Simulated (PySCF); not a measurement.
# One shape, several levels: HOF (hypofluorous acid)

We compute a comparison of 5 runs (HF/STO-3G, B2PLYP/aug-cc-pVTZ, M06-2X/aug-cc-pVTZ, r2SCAN/aug-cc-pVTZ, SCS-MP2/aug-cc-pVTZ) of HOF (hypofluorous acid). 

The calculation is run with PySCF 2.14.0.

1 further run of the same task is left out (set aside as unsound or not needed).

### Step 1. The structure to begin with

HOF: 3 atoms, total charge 0, spin state singlet. As SMILES, `OF`. The shape is that of a PBE0-D4/def2-TZVP optimisation.

Bond lengths: O1–F2 1.406 Å, O1–H3 0.969 Å. Angles: F2–O1–H3 99.1°.

### Step 2. The energy at HF/STO-3G (run 1)

Contents of input.py:

```python
from pyscf import gto, scf

molecule = gto.M(
    atom='''
O        0.430590      -0.210340       0.216330
F       -0.221910       1.014620      -0.010980
H       -0.208690      -0.804280      -0.205350
''',
    spin=0,
    max_memory=1860,
    verbose=3,
    charge=0,
    basis='sto-3g',
)

mf = scf.RHF(molecule)
mf.conv_tol = 1e-10
mf.kernel()
if not mf.converged:
    mf = mf.newton().run(mf.mo_coeff, mf.mo_occ)

energy = mf.e_tot
print(f'total energy: {energy:.8f} hartree')
```

The run is started by

```sh
$ OMP_NUM_THREADS=1 python input.py
```

Output:

```text
converged SCF energy = -172.368950439443
total energy: -172.36895044 hartree
```

Run time: 0.46 s. Hardware: 1 thread of Arm Neoverse V2, shared host; peak memory 0.099 GiB.

### Step 3. A single-point energy at B2PLYP/aug-cc-pVTZ (run 2)

Contents of geometry.xyz:

```xyz
3

O      0.430590    -0.210340     0.216330
F     -0.221910     1.014620    -0.010980
H     -0.208690    -0.804280    -0.205350
```

Contents of input.py:

```python
# hypofluorous acid
from pyscf import gto, dft, mp

system = gto.M(
    atom='geometry.xyz',
    max_memory=1860,
    basis='aug-cc-pvtz',
    spin=0,
    verbose=4,
)

calc0 = dft.RKS(system, xc='0.53*HF + 0.47*B88, 0.73*LYP')
calc0.grids.level = 5
calc0.conv_tol = 1e-10
calc0.kernel()
if not calc0.converged:
    calc0 = calc0.newton().run(calc0.mo_coeff, calc0.mo_occ)

pt = mp.MP2(calc0, frozen=2).run()
e_final = calc0.e_tot + 0.27 * pt.e_corr
print('PT2 part  %.8f' % (0.27 * pt.e_corr))
print(f'total energy: {e_final:.8f} hartree')
```

The run is started by

```sh
$ OMP_NUM_THREADS=1 python input.py
```

Output:

```text
PySCF version 2.14.0

[... 73 lines left out ...]
converged SCF energy = -175.346245216979
[... 1 line left out ...]
******** <class 'pyscf.mp.mp2.RMP2'> ********
nocc = 7, nmo = 113
frozen orbitals 2
E(RMP2) = -175.966091117639  E_corr = -0.619845900659977
E(SCS-RMP2) = -175.954857802235  E_corr = -0.608612585255326
E_corr(same-spin) = -0.156002879465361
E_corr(oppo-spin) = -0.463843021194616
PT2 part  -0.16735839
total energy: -175.51360361 hartree
```

Run time: 9.3 s. Hardware: 1 thread of Arm Neoverse V2, shared host; peak memory 0.59 GiB.

Runs 3 to 4 aren't shown in full; the table further down has their settings and results.

### Step 4. A single-point energy at SCS-MP2/aug-cc-pVTZ (run 5)

Contents of run.py:

```python
from pyscf import gto, scf, mp

system = gto.M(
    atom='''
O    0.430590  -0.210340   0.216330
F   -0.221910   1.014620  -0.010980
H   -0.208690  -0.804280  -0.205350
''',
    max_memory=1860,
    spin=0,
    verbose=3,
    charge=0,
    basis='aug-cc-pvtz',
)

myscf = scf.RHF(system)
myscf.conv_tol = 1e-10
myscf.kernel()
if not myscf.converged:
    myscf = myscf.newton().run(myscf.mo_coeff, myscf.mo_occ)

pt = mp.MP2(myscf, frozen=2).run()
e_tot = myscf.e_tot + 1.2 * pt.e_corr_os + pt.e_corr_ss / 3
print('E(%s) = %.9f' % ('SCS-MP2', e_tot))
```

The run is started by

```sh
$ OMP_NUM_THREADS=1 python run.py
```

Output:

```text
converged SCF energy = -174.809414327413
E(RMP2) = -175.326415529732  E_corr = -0.517001202318793
E(SCS-RMP2) = -175.317491205632  E_corr = -0.508076878218711
E(SCS-MP2) = -175.317491206
```

It took 2.8 s on 1 thread of Arm Neoverse V2, shared host; peak memory 0.32 GiB.

### Step 5. The series

```csv
run,level,frozen core orbitals,integration grid,energy (Eh),dipole moment (D) of the reference,HOMO energy (eV),LUMO energy (eV),wall time
1,HF/STO-3G,–,–,-172.368950,1.48,-10.69,11.78,0.46 s
2,B2PLYP/aug-cc-pVTZ,2,5,-175.513604,1.99,-11.38,0.03,9.3 s
3,M06-2X/aug-cc-pVTZ,–,5,-175.544586,1.95,-11.38,-0.35,20 s
4,r2SCAN/aug-cc-pVTZ,–,5,-175.532840,1.87,-7.63,-2.43,17 s
5,SCS-MP2/aug-cc-pVTZ,2,–,-175.317491,2.12,-14.74,0.79,2.8 s
```

### Step 6. Results

| quantity | value |
| --- | --- |
| run 5: total energy | -175.31749 Eh |
| run 5: dipole moment (Hartree–Fock density) | 2.12 D |
| run 5: HOMO energy (Hartree–Fock orbitals) | -14.74 eV |
| run 5: LUMO energy (Hartree–Fock orbitals) | 0.79 eV |
| run 5: HOMO–LUMO gap (Hartree–Fock orbitals) | 15.53 eV |
| run 5: correlation energy (2 core orbitals frozen) | -508.1 mEh |

What this shows: Over runs 1, 2, 3, 4 the dipole moment (its size) runs from 1.48 D (HF/STO-3G) to 1.99 D (B2PLYP/aug-cc-pVTZ). The two ends differ in method and basis. A double hybrid's value is that of its SCF part. Over runs 1, 2, 3, 4 the HOMO–LUMO gap runs from 5.20 eV (r2SCAN/aug-cc-pVTZ) to 22.47 eV (HF/STO-3G). Totals of different functionals can't be ranked against each other. In run 1 the basis is minimal, so the values are rough. All runs together took 49 s, the longest 20 s.
